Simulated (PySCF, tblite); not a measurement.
# C₄H₆O₂: changes of charge, part 2 of 3

tblite 0.8.0 and PySCF 2.14.0. Atoms count from 0.

## Step 12: Single point (C₄H₆O₂): wB97X-D3(BJ)/ma-def2-TZVP

Geometry: PBE0-D3(BJ)/ma-def2-SVP, that of another charge or spin state.

The job: settings as JSON, then the geometry in Å.

```
{"job": {"kind": "sp", "xc": "wB97X", "basis": "ma-def2-TZVP", "d3": "d3bj", "grid": 2}, "charge": 0, "multiplicity": 1}
C      2.431956    -0.260503     0.107139
C      1.267043    -0.625177    -0.502561
C      0.014686     0.111412    -0.227047
O      0.154300     1.276089    -0.590150
O     -1.013445    -0.464639     0.245591
C     -2.251454     0.286668     0.407156
H      2.492237     0.616609     0.760062
H      3.334771    -0.866474    -0.027286
H      1.217818    -1.384499    -1.295133
H     -2.076563     1.125235     1.093859
H     -2.584955     0.641560    -0.576617
H     -2.961354    -0.428847     0.830341
```

Output:

```text
coarse grid: 10240 points
cycle   1  E = -306.4957623567  dE =  1.068e+00  |g| = 9.379e-01  |ddm| = 2.562e+00
cycle   2  E = -306.3948403503  dE =  1.009e-01  |g| = 1.268e+00  |ddm| = 1.563e+00
cycle   3  E = -306.6657559901  dE = -2.709e-01  |g| = 1.416e-01  |ddm| = 9.075e-01
cycle   4  E = -306.6686669122  dE = -2.911e-03  |g| = 6.606e-02  |ddm| = 1.216e-01
cycle   5  E = -306.6694292230  dE = -7.623e-04  |g| = 1.013e-02  |ddm| = 5.694e-02
cycle   6  E = -306.6694603194  dE = -3.110e-05  |g| = 3.689e-03  |ddm| = 1.513e-02
cycle   7  E = -306.6694657118  dE = -5.392e-06  |g| = 1.207e-03  |ddm| = 8.012e-03
final grid: 99480 points
cycle   8  E = -306.6624798943  dE = -4.070e-05  |g| = 6.032e-03  |ddm| = 4.500e-02
cycle   9  E = -306.6624796563  dE =  2.381e-07  |g| = 6.263e-03  |ddm| = 8.396e-03
cycle  10  E = -306.6624857790  dE = -6.123e-06  |g| = 5.240e-04  |ddm| = 3.494e-03
cycle  11  E = -306.6624858187  dE = -3.971e-08  |g| = 3.475e-04  |ddm| = 6.538e-04
cycle  12  E = -306.6624858410  dE = -2.232e-08  |g| = 8.518e-05  |ddm| = 3.050e-04
cycle  13  E = -306.6624858430  dE = -1.991e-09  |g| = 2.713e-05  |ddm| = 9.535e-05
converged SCF energy = -306.6624858430
```

Run time: 6.3 s. Hardware: 1 thread of AMD EPYC 9R45, shared host; peak memory 1 GiB.

## Step 13: Single point (C₄H₆O₂+ (doublet), [CH2][CH+]C(=O)OC): wB97X-D3(BJ)/ma-def2-TZVP

Geometry: PBE0-D3(BJ)/ma-def2-SVP.

The job, as its differences from that of step 12:

```diff
@@ -1,2 +1,2 @@
-{"job": {"kind": "sp", "xc": "wB97X", "basis": "ma-def2-TZVP", "d3": "d3bj", "grid": 2}, "charge": 0, "multiplicity": 1}
+{"job": {"kind": "sp", "xc": "wB97X", "basis": "ma-def2-TZVP", "d3": "d3bj", "grid": 2}, "charge": 1, "multiplicity": 2}
 C      2.431956    -0.260503     0.107139
```

Output:

```text
final grid: 99480 points
cycle   1  E = -306.2840690903  dE = -1.424e-02  |g| = 3.456e-01  |ddm| = 5.283e-01
cycle   2  E = -306.2384502875  dE =  4.562e-02  |g| = 4.959e-01  |ddm| = 4.644e-01
cycle   3  E = -306.3238755869  dE = -8.543e-02  |g| = 5.249e-02  |ddm| = 3.108e-01
cycle   4  E = -306.3252172479  dE = -1.342e-03  |g| = 1.186e-02  |ddm| = 3.971e-02
cycle   5  E = -306.3254269912  dE = -2.097e-04  |g| = 7.980e-03  |ddm| = 1.966e-02
cycle   6  E = -306.3255436584  dE = -1.167e-04  |g| = 5.926e-03  |ddm| = 1.363e-02
cycle   7  E = -306.3256410354  dE = -9.738e-05  |g| = 3.490e-03  |ddm| = 1.834e-02
cycle   8  E = -306.3256865521  dE = -4.552e-05  |g| = 2.064e-03  |ddm| = 1.540e-02
cycle   9  E = -306.3257038927  dE = -1.734e-05  |g| = 9.927e-04  |ddm| = 1.213e-02
cycle  10  E = -306.3257069632  dE = -3.070e-06  |g| = 6.483e-04  |ddm| = 3.390e-03
cycle  11  E = -306.3257088021  dE = -1.839e-06  |g| = 3.499e-04  |ddm| = 3.862e-03
cycle  12  E = -306.3257091880  dE = -3.859e-07  |g| = 3.262e-04  |ddm| = 1.282e-03
cycle  13  E = -306.3257095695  dE = -3.815e-07  |g| = 9.008e-05  |ddm| = 2.182e-03
cycle  14  E = -306.3257095932  dE = -2.368e-08  |g| = 5.792e-05  |ddm| = 2.975e-04
cycle  15  E = -306.3257096106  dE = -1.743e-08  |g| = 2.896e-05  |ddm| = 3.192e-04
cycle  16  E = -306.3257096143  dE = -3.694e-09  |g| = 2.011e-05  |ddm| = 8.945e-05
converged SCF energy = -306.3257096143
```

It took 15 s on 1 thread of AMD EPYC 9R45, shared host; peak memory 1.2 GiB.

## Step 14: Single point (C4H6O2): wB97X-D3(BJ)/ma-def2-TZVP in acetonitrile

Geometry: PBE0-D3(BJ)/ma-def2-SVP.

The job: settings as JSON, then the geometry in Å.

```
{"job": {"kind": "sp", "xc": "wB97X", "basis": "ma-def2-TZVP", "d3": "d3bj", "grid": 2, "solvent": "acetonitrile"}, "charge": 0, "multiplicity": 1}
C      2.479342    -0.338158     0.177736
C      1.224377    -0.756241    -0.001927
C      0.089094     0.192641     0.079260
O      0.173849     1.376316     0.299305
O     -1.075846    -0.435482    -0.125448
C     -2.240935     0.369737    -0.067698
H      2.682874     0.716088     0.387558
H      3.324038    -1.028497     0.120875
H      0.979772    -1.800132    -0.212737
H     -2.342131     0.837072     0.923039
H     -2.202491     1.165043    -0.826703
H     -3.086764    -0.299887    -0.260568
```

Output:

```text
final grid: 99480 points
cycle   1  E = -306.6991207127  dE = -8.364e-04  |g| = 2.594e-02  |ddm| = 2.451e-01
cycle   2  E = -306.6991554278  dE = -3.472e-05  |g| = 2.861e-02  |ddm| = 9.752e-02
cycle   3  E = -306.6992912678  dE = -1.358e-04  |g| = 4.211e-03  |ddm| = 1.869e-02
cycle   4  E = -306.6992993479  dE = -8.080e-06  |g| = 1.996e-03  |ddm| = 2.314e-02
cycle   5  E = -306.6993006604  dE = -1.313e-06  |g| = 5.613e-04  |ddm| = 7.267e-03
cycle   6  E = -306.6993008034  dE = -1.430e-07  |g| = 2.067e-04  |ddm| = 1.600e-03
cycle   7  E = -306.6993008263  dE = -2.284e-08  |g| = 8.852e-05  |ddm| = 5.696e-04
cycle   8  E = -306.6993008300  dE = -3.708e-09  |g| = 2.442e-05  |ddm| = 2.569e-04
converged SCF energy = -306.6993008300
```

Wall time 5.8 s (1 thread of AMD EPYC 9R45, shared host); peak memory 1.2 GiB.

## Step 15: Single point (C₄H₆O₂+ (doublet), [CH2][CH+]C(=O)OC): wB97X-D3(BJ)/ma-def2-TZVP in acetonitrile

Geometry: PBE0-D3(BJ)/ma-def2-SVP.

The job: settings as JSON, then the geometry in Å.

```
{"job": {"kind": "sp", "xc": "wB97X", "basis": "ma-def2-TZVP", "d3": "d3bj", "grid": 2, "solvent": "acetonitrile"}, "charge": 1, "multiplicity": 2}
C      2.431956    -0.260503     0.107139
C      1.267043    -0.625177    -0.502561
C      0.014686     0.111412    -0.227047
O      0.154300     1.276089    -0.590150
O     -1.013445    -0.464639     0.245591
C     -2.251454     0.286668     0.407156
H      2.492237     0.616609     0.760062
H      3.334771    -0.866474    -0.027286
H      1.217818    -1.384499    -1.295133
H     -2.076563     1.125235     1.093859
H     -2.584955     0.641560    -0.576617
H     -2.961354    -0.428847     0.830341
```

Output:

```text
final grid: 99480 points
cycle   1  E = -306.4155316765  dE = -7.078e-04  |g| = 2.448e-02  |ddm| = 1.513e-01
cycle   2  E = -306.4155537568  dE = -2.208e-05  |g| = 2.849e-02  |ddm| = 4.095e-02
cycle   3  E = -306.4158902709  dE = -3.365e-04  |g| = 6.915e-03  |ddm| = 1.655e-02
cycle   4  E = -306.4159689923  dE = -7.872e-05  |g| = 5.122e-03  |ddm| = 1.012e-02
cycle   5  E = -306.4160644453  dE = -9.545e-05  |g| = 4.129e-03  |ddm| = 1.374e-02
cycle   6  E = -306.4161675444  dE = -1.031e-04  |g| = 2.551e-03  |ddm| = 2.040e-02
cycle   7  E = -306.4162263237  dE = -5.878e-05  |g| = 6.662e-04  |ddm| = 2.613e-02
cycle   8  E = -306.4162287632  dE = -2.439e-06  |g| = 3.948e-04  |ddm| = 3.375e-03
cycle   9  E = -306.4162296612  dE = -8.980e-07  |g| = 1.814e-04  |ddm| = 2.453e-03
cycle  10  E = -306.4162298317  dE = -1.705e-07  |g| = 9.528e-05  |ddm| = 6.537e-04
cycle  11  E = -306.4162298752  dE = -4.348e-08  |g| = 5.689e-05  |ddm| = 3.304e-04
cycle  12  E = -306.4162298916  dE = -1.643e-08  |g| = 2.945e-05  |ddm| = 2.390e-04
cycle  13  E = -306.4162298951  dE = -3.540e-09  |g| = 1.418e-05  |ddm| = 1.488e-04
converged SCF energy = -306.4162298951
```

Wall time 13 s (1 thread of AMD EPYC 9R45, shared host); peak memory 1.2 GiB.

## Step 16: Single point (C4H6O2− (doublet)): wB97X-D3(BJ)/ma-def2-TZVP

Geometry: PBE0-D3(BJ)/ma-def2-SVP, that of another charge or spin state.

The job: settings as JSON, then the geometry in Å.

```
{"job": {"kind": "sp", "xc": "wB97X", "basis": "ma-def2-TZVP", "d3": "d3bj", "grid": 2}, "charge": -1, "multiplicity": 2}
C      2.479342    -0.338158     0.177736
C      1.224377    -0.756241    -0.001927
C      0.089094     0.192641     0.079260
O      0.173849     1.376316     0.299305
O     -1.075846    -0.435482    -0.125448
C     -2.240935     0.369737    -0.067698
H      2.682874     0.716088     0.387558
H      3.324038    -1.028497     0.120875
H      0.979772    -1.800132    -0.212737
H     -2.342131     0.837072     0.923039
H     -2.202491     1.165043    -0.826703
H     -3.086764    -0.299887    -0.260568
```

Output:

```text
final grid: 99480 points
cycle   1  E = -306.6567741407  dE = -1.603e-02  |g| = 1.684e-01  |ddm| = 8.265e-01
cycle   2  E = -306.6625307530  dE = -5.757e-03  |g| = 1.366e-01  |ddm| = 6.835e-01
cycle   3  E = -306.6713295669  dE = -8.799e-03  |g| = 1.312e-02  |ddm| = 1.559e-01
cycle   4  E = -306.6714754288  dE = -1.459e-04  |g| = 7.062e-03  |ddm| = 6.202e-02
cycle   5  E = -306.6716064317  dE = -1.310e-04  |g| = 3.628e-03  |ddm| = 1.006e-01
cycle   6  E = -306.6716536951  dE = -4.726e-05  |g| = 1.836e-03  |ddm| = 6.800e-02
cycle   7  E = -306.6716676387  dE = -1.394e-05  |g| = 8.174e-04  |ddm| = 3.955e-02
cycle   8  E = -306.6716704081  dE = -2.769e-06  |g| = 4.800e-04  |ddm| = 1.441e-02
cycle   9  E = -306.6716709992  dE = -5.911e-07  |g| = 1.776e-04  |ddm| = 3.993e-03
cycle  10  E = -306.6716711896  dE = -1.903e-07  |g| = 1.010e-04  |ddm| = 2.083e-03
cycle  11  E = -306.6716712657  dE = -7.612e-08  |g| = 6.351e-05  |ddm| = 1.855e-03
cycle  12  E = -306.6716712892  dE = -2.347e-08  |g| = 2.394e-05  |ddm| = 8.973e-04
cycle  13  E = -306.6716712928  dE = -3.680e-09  |g| = 1.189e-05  |ddm| = 4.377e-04
converged SCF energy = -306.6716712928
```

Wall time 13 s (1 thread of AMD EPYC 9R45, shared host); peak memory 1.2 GiB.

## Step 17: Optimising the geometry with GFN2-xTB

This step treats C₄H₆O₂− (doublet), labelled `[CH2]/C=C(\[O-])OC` (the label fixes atoms and charge, not where charge and spin sit).

The job: settings as JSON, then the geometry in Å.

```
{"job": {"kind": "relax", "xc": "GFN2-xTB", "basis": "xTB"}, "charge": -1, "multiplicity": 2}
C      2.495600    -0.344300     0.172500
C      1.213600    -0.747600    -0.024900
C      0.106500     0.185000     0.082500
O      0.171400     1.390900     0.278700
O     -1.079100    -0.439300    -0.114100
C     -2.251900     0.368000    -0.076500
H      2.683300     0.721900     0.376600
H      3.335500    -1.019500     0.125900
H      0.988800    -1.807000    -0.214000
H     -2.351500     0.834400     0.928300
H     -2.209400     1.161100    -0.833600
H     -3.095200    -0.306600    -0.260700
```

Output:

```text
step      E/eV     max force
  0    -540.95055    3.933
  1    -541.11424    2.863
  2    -541.19451    0.415
  3    -541.20192    0.320
  4    -541.21310    0.270
  5    -541.21945    0.213
  6    -541.22466    0.232
  7    -541.22921    0.204
  8    -541.23315    0.145
  9    -541.23586    0.132
 10    -541.23769    0.132
 11    -541.23919    0.136
 12    -541.24058    0.098
 13    -541.24167    0.101
 14    -541.24234    0.083
 15    -541.24279    0.060
 16    -541.24319    0.066
 17    -541.24348    0.052
 18    -541.24363    0.033
 19    -541.24374    0.032
 20    -541.24390    0.040
 21    -541.24419    0.066
 22    -541.24464    0.084
 23    -541.24513    0.074
 24    -541.24545    0.041
 25    -541.24561    0.030
 26    -541.24572    0.030
 27    -541.24581    0.022
 28    -541.24585    0.013
 29    -541.24586    0.008
 30    -541.21715    0.750
 31    -541.23699    0.439
 32    -541.24591    0.181
 33    -541.24651    0.102
 34    -541.24716    0.050
 35    -541.24721    0.053
 36    -541.24724    0.018
 37    -541.24727    0.012
 38    -541.24729    0.018
 39    -541.24731    0.017
 40    -541.24732    0.009
```

Along the way: (not every step is listed) (the energy doesn't fall at every step)

```tsv
step	energy from step 0 (eV)	largest force (eV/Å)
0	0.0000	3.9334
1	-0.1637	2.8632
2	-0.2440	0.4152
3	-0.2514	0.3201
4	-0.2626	0.2704
5	-0.2689	0.2130
6	-0.2741	0.2324
7	-0.2787	0.2043
8	-0.2826	0.1450
10	-0.2871	0.1315
12	-0.2900	0.0978
14	-0.2918	0.0831
16	-0.2926	0.0662
18	-0.2931	0.0330
20	-0.2934	0.0396
22	-0.2941	0.0841
24	-0.2949	0.0406
26	-0.2952	0.0298
28	-0.2953	0.0127
30	-0.2666	0.7496
32	-0.2954	0.1806
34	-0.2966	0.0496
35	-0.2967	0.0532
36	-0.2967	0.0184
37	-0.2967	0.0117
38	-0.2967	0.0176
39	-0.2968	0.0171
40	-0.2968	0.0093
```

Distances of close pairs at the start and the end, largest changes first:

```tsv
bond	before (Å)	after (Å)	change (Å)
C2–O4	1.354	1.460	+0.106
C1–C2	1.452	1.392	-0.059
O4–C5	1.424	1.389	-0.035
C0–C1	1.358	1.387	+0.028
C2–O3	1.223	1.250	+0.026
C0–H6	1.102	1.075	-0.026
C5–H9	1.112	1.097	-0.015
C1–H8	1.099	1.085	-0.014
```

The final coordinates are the input of the step that follows.

## Step 18: Harmonic vibrations with GFN2-xTB

The job: settings as JSON, then the geometry in Å.

```
{"job": {"kind": "ir", "xc": "GFN2-xTB", "basis": "xTB"}, "charge": -1, "multiplicity": 2}
C      2.540030    -0.338256     0.170827
C      1.204310    -0.670739     0.002785
C      0.130122     0.210952     0.085645
O      0.085369     1.438088     0.318524
O     -1.129000    -0.491959    -0.142975
C     -2.247384     0.330776    -0.094625
H      2.832685     0.674195     0.384396
H      3.318088    -1.081687     0.089433
H      0.944157    -1.702103    -0.212249
H     -2.218694     0.983503     0.786772
H     -2.313519     0.976925    -0.983167
H     -3.130356    -0.314843    -0.051278
```

Output:

```text
mode    cm-1     km/mol
  1     -87.6      0.44
  2      94.3      5.16
  3     192.2      1.21
  4     204.2      3.16
  5     311.1     11.27
  6     404.7      9.10
  7     445.4      1.42
  8     451.5     29.88
  9     562.0     27.83
 10     604.3      4.63
 11     772.9    197.03
 12     837.4      7.97
 13    1000.4    140.29
 14    1083.0    133.19
 15    1094.0     75.86
 16    1146.5      3.21
 17    1161.9      3.91
 18    1248.4     49.92
 19    1377.6     48.25
 20    1397.5     17.96
 21    1467.2      5.90
 22    1488.5    111.76
 23    1508.8      3.10
 24    1715.7    278.68
 25    2845.5    112.44
 26    2906.1     60.92
 27    2934.7    130.33
 28    3002.6    117.86
 29    3050.1    167.74
 30    3109.7    116.25
ZPE 230.317  H(298)-E 252.162  G(298)-E 147.882 kJ/mol  S 349.76 J/(mol K)
```

Which atoms move in the most intense modes:

```tsv
cm⁻¹	km/mol	atoms
773	197.0	C2 26 %, O4 21 %, O3 14 %, C1 11 %
1000	140.3	C2 33 %, H7 26 %, C0 19 %, H6 15 %
1083	133.2	O4 44 %, C5 43 %, H11 11 %
1716	278.7	C2 58 %, C1 21 %, O3 17 %
2935	130.3	H11 91 %
3003	117.9	H8 89 %
3050	167.7	H7 87 %
3110	116.2	H6 91 %
```

## Step 19: Optimising the geometry at PBE0-D3(BJ)/ma-def2-SVP

This step treats C4H6O2− (doublet), labelled `[CH2]/C=C(\[O-])OC` (the label fixes atoms and charge, not where charge and spin sit).

The job, as its differences from that of step 18:

```diff
@@ -1,2 +1,2 @@
-{"job": {"kind": "ir", "xc": "GFN2-xTB", "basis": "xTB"}, "charge": -1, "multiplicity": 2}
+{"job": {"xc": "PBE0", "basis": "ma-def2-SVP", "d3": "d3bj", "grid": 1, "kind": "geom"}, "charge": -1, "multiplicity": 2}
 C      2.540030    -0.338256     0.170827
```

Output:

```text
step   0  E = -305.90941849  max force = 0.022152
step   1  E = -305.91076140  max force = 0.003020
step   2  E = -305.91125737  max force = 0.003526
step   3  E = -305.91116797  max force = 0.004305
step   4  E = -305.91136797  max force = 0.000467
step   5  E = -305.91136846  max force = 0.000793
step   6  E = -305.91137486  max force = 0.000241
optimisation converged
```

Wall time 29 s (1 thread of AMD EPYC 9R45, shared host); peak memory 0.57 GiB.

Along the way: (the energy doesn't fall at every step)

```tsv
step	energy from step 0 (eV)	largest force component (eV/Å)
0	0.0000	1.1391
1	-0.0365	0.1553
2	-0.0500	0.1813
3	-0.0476	0.2214
4	-0.0530	0.0240
5	-0.0531	0.0408
6	-0.0532	0.0124
```

Close pairs (by a distance rule), those that changed most:

```tsv
bond	before (Å)	after (Å)	change (Å)
C2–O4	1.460	1.419	-0.041
C0–H6	1.075	1.093	+0.018
C0–C1	1.387	1.404	+0.017
C1–C2	1.392	1.409	+0.017
C0–H7	1.079	1.094	+0.015
C1–H8	1.085	1.095	+0.010
C5–H9	1.097	1.106	+0.009
C5–H11	1.095	1.103	+0.008
```

The end geometry stands in the next job.

```tsv
at the end point	value
point group (found at 0.08 Å tolerance)	Cs
rotational constants (GHz, main isotopes)	10.165, 2.264, 1.873
⟨S²⟩	0.758
```

## Step 20: Harmonic vibrations (C4H6O2− (doublet), [CH2]/C=C(\[O-])OC): PBE0-D3(BJ)/ma-def2-SVP

The job: settings as JSON, then the geometry in Å.

```
{"job": {"xc": "PBE0", "basis": "ma-def2-SVP", "d3": "d3bj", "grid": 2, "kind": "hessian"}, "charge": -1, "multiplicity": 2}
C      2.548961    -0.365391     0.045119
C      1.192197    -0.725501     0.015951
C      0.116579     0.184620     0.050382
O      0.128313     1.427212     0.106490
O     -1.141887    -0.471035     0.016074
C     -2.243500     0.376571     0.013865
H      2.846322     0.685561     0.095401
H      3.335494    -1.124695     0.011272
H      0.916076    -1.784293    -0.035634
H     -2.287151     1.015755     0.915648
H     -2.251056     1.057095    -0.858607
H     -3.141329    -0.263027    -0.019569
```

Output:

```text
coarse grid: 10240 points
cycle   1  E = -305.6817213293  dE =  7.128e-01  |g| = 6.203e-01  |ddm| = 2.971e+00
cycle   2  E = -305.0206548440  dE =  6.611e-01  |g| = 1.273e+00  |ddm| = 3.141e+01
cycle   3  E = -305.8292374310  dE = -8.086e-01  |g| = 2.353e-01  |ddm| = 3.114e+01
cycle   4  E = -305.8518336073  dE = -2.260e-02  |g| = 8.637e-02  |ddm| = 3.913e-01
cycle   5  E = -305.8549693949  dE = -3.136e-03  |g| = 2.530e-02  |ddm| = 1.918e-01
cycle   6  E = -305.8552297343  dE = -2.603e-04  |g| = 1.036e-02  |ddm| = 4.286e-02
cycle   7  E = -305.8552890493  dE = -5.931e-05  |g| = 2.636e-03  |ddm| = 1.973e-02
cycle   8  E = -305.8552959329  dE = -6.884e-06  |g| = 2.243e-03  |ddm| = 8.583e-03
final grid: 99480 points
cycle   9  E = -305.9114087137  dE = -1.878e-05  |g| = 7.624e-03  |ddm| = 5.731e-02
cycle  10  E = -305.9113792632  dE =  2.945e-05  |g| = 1.163e-02  |ddm| = 2.131e-02
cycle  11  E = -305.9114331620  dE = -5.390e-05  |g| = 1.382e-03  |ddm| = 1.446e-02
cycle  12  E = -305.9114340066  dE = -8.446e-07  |g| = 3.156e-04  |ddm| = 2.537e-03
cycle  13  E = -305.9114340854  dE = -7.876e-08  |g| = 2.157e-04  |ddm| = 8.434e-04
cycle  14  E = -305.9114341364  dE = -5.103e-08  |g| = 5.995e-05  |ddm| = 7.512e-04
cycle  15  E = -305.9114341408  dE = -4.407e-09  |g| = 3.384e-05  |ddm| = 2.805e-04
cycle  16  E = -305.9114341416  dE = -7.686e-10  |g| = 1.317e-05  |ddm| = 6.692e-05
cycle  17  E = -305.9114341417  dE = -1.172e-10  |g| = 3.294e-06  |ddm| = 3.826e-05
cycle  18  E = -305.9114341417  dE = -7.049e-12  |g| = 2.473e-06  |ddm| = 1.307e-05
converged SCF energy = -305.9114341417

mode    cm-1
  1      58.4
  2     132.0
  3     209.9
  4     217.4
  5     335.6
  6     397.1
  7     465.6
  8     481.5
  9     650.7
 10     671.8
 11     794.2
 12     812.9
 13    1048.2
 14    1114.9
 15    1171.1
 16    1177.7
 17    1194.4
 18    1221.6
 19    1394.3
 20    1436.6
 21    1439.6
 22    1483.7
 23    1534.2
 24    1727.9
 25    2998.8
 26    3063.0
 27    3105.4
 28    3150.5
 29    3170.4
 30    3255.4
ZPE 238.744  H(298)-E 260.001  G(298)-E 156.917 kJ/mol  S 345.75 J/(mol K)
```

Wall time 4.1 min (1 thread of AMD EPYC 9R45, shared host); peak memory 2.2 GiB.

Zero-point energy 238.74 kJ/mol (xTB gave 230.32).

## Step 21: Single point (C₄H₆O₂): wB97X-D3(BJ)/ma-def2-TZVP

Geometry: PBE0-D3(BJ)/ma-def2-SVP, that of another charge or spin state.

The job, as its differences from that of step 20:

```diff
@@ -1,2 +1,2 @@
-{"job": {"xc": "PBE0", "basis": "ma-def2-SVP", "d3": "d3bj", "grid": 2, "kind": "hessian"}, "charge": -1, "multiplicity": 2}
+{"job": {"kind": "sp", "xc": "wB97X", "basis": "ma-def2-TZVP", "d3": "d3bj", "grid": 2}, "charge": 0, "multiplicity": 1}
 C      2.548961    -0.365391     0.045119
```

Output:

```text
coarse grid: 10240 points
cycle   1  E = -306.4989338419  dE =  8.956e-01  |g| = 9.483e-01  |ddm| = 2.564e+00
cycle   2  E = -306.3840294066  dE =  1.149e-01  |g| = 1.315e+00  |ddm| = 1.855e+00
cycle   3  E = -306.6773539541  dE = -2.933e-01  |g| = 1.375e-01  |ddm| = 1.050e+00
cycle   4  E = -306.6799379627  dE = -2.584e-03  |g| = 7.695e-02  |ddm| = 1.474e-01
cycle   5  E = -306.6810160766  dE = -1.078e-03  |g| = 1.110e-02  |ddm| = 6.328e-02
cycle   6  E = -306.6810639303  dE = -4.785e-05  |g| = 4.691e-03  |ddm| = 2.271e-02
cycle   7  E = -306.6810728842  dE = -8.954e-06  |g| = 1.670e-03  |ddm| = 1.057e-02
final grid: 99480 points
cycle   8  E = -306.6740671277  dE = -4.630e-05  |g| = 7.108e-03  |ddm| = 7.092e-02
cycle   9  E = -306.6740649256  dE =  2.202e-06  |g| = 8.090e-03  |ddm| = 9.301e-03
cycle  10  E = -306.6740753516  dE = -1.043e-05  |g| = 4.582e-04  |ddm| = 4.540e-03
cycle  11  E = -306.6740753936  dE = -4.194e-08  |g| = 3.385e-04  |ddm| = 7.462e-04
cycle  12  E = -306.6740754169  dE = -2.336e-08  |g| = 1.062e-04  |ddm| = 4.261e-04
cycle  13  E = -306.6740754204  dE = -3.445e-09  |g| = 3.709e-05  |ddm| = 1.735e-04
converged SCF energy = -306.6740754204
```

Run time: 6.2 s. Hardware: 1 thread of AMD EPYC 9R45, shared host; peak memory 1 GiB.

## Step 22: Single point (C₄H₆O₂− (doublet), [CH2]/C=C(\[O-])OC): wB97X-D3(BJ)/ma-def2-TZVP

Geometry: PBE0-D3(BJ)/ma-def2-SVP.

The job, as its differences from that of step 21:

```diff
@@ -1,2 +1,2 @@
-{"job": {"kind": "sp", "xc": "wB97X", "basis": "ma-def2-TZVP", "d3": "d3bj", "grid": 2}, "charge": 0, "multiplicity": 1}
+{"job": {"kind": "sp", "xc": "wB97X", "basis": "ma-def2-TZVP", "d3": "d3bj", "grid": 2}, "charge": -1, "multiplicity": 2}
 C      2.548961    -0.365391     0.045119
```

Output:

```text
final grid: 99480 points
cycle   1  E = -306.6702832048  dE = -1.991e-02  |g| = 1.693e-01  |ddm| = 6.313e-01
cycle   2  E = -306.6771651753  dE = -6.882e-03  |g| = 1.287e-01  |ddm| = 4.513e-01
cycle   3  E = -306.6851431629  dE = -7.978e-03  |g| = 1.261e-02  |ddm| = 1.222e-01
cycle   4  E = -306.6853116740  dE = -1.685e-04  |g| = 7.644e-03  |ddm| = 4.021e-02
cycle   5  E = -306.6854595294  dE = -1.479e-04  |g| = 3.866e-03  |ddm| = 5.880e-02
cycle   6  E = -306.6855003739  dE = -4.084e-05  |g| = 2.164e-03  |ddm| = 2.992e-02
cycle   7  E = -306.6855130382  dE = -1.266e-05  |g| = 1.035e-03  |ddm| = 1.624e-02
cycle   8  E = -306.6855156005  dE = -2.562e-06  |g| = 4.735e-04  |ddm| = 5.733e-03
cycle   9  E = -306.6855161379  dE = -5.373e-07  |g| = 1.486e-04  |ddm| = 2.669e-03
cycle  10  E = -306.6855162297  dE = -9.184e-08  |g| = 8.151e-05  |ddm| = 1.712e-03
cycle  11  E = -306.6855162540  dE = -2.431e-08  |g| = 4.421e-05  |ddm| = 1.098e-03
cycle  12  E = -306.6855162594  dE = -5.369e-09  |g| = 2.200e-05  |ddm| = 4.458e-04
converged SCF energy = -306.6855162594
```

Wall time 12 s (1 thread of AMD EPYC 9R45, shared host); peak memory 1.2 GiB.

(Continued in part 3 of 3.)
